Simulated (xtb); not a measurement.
H₂O₂, charge +1, quartet, geometry from GFN2-xTB of the parent state (a state made from the parent by changing its charge; the spin is typed, not shown lowest).

Here is a job for xtb.
```
$ xtb mol.xyz --gfn 1 --chrg 1 --uhf 3 --json

# file mol.xyz
4

O     -0.02311961     0.70996455    -0.01256427
O      0.02311961    -0.70996455     0.01256427
H      0.91389752     0.94248526    -0.03262698
H     -0.91389752    -0.94248526     0.03262698
```

### Question
What does this run give for the total energy, partial charges in atom order?

### Answer

- total energy: -9.2903 Eh
- partial charges in atom order: O1 -0.03, O2 -0.03, H3 0.53, H4 0.53
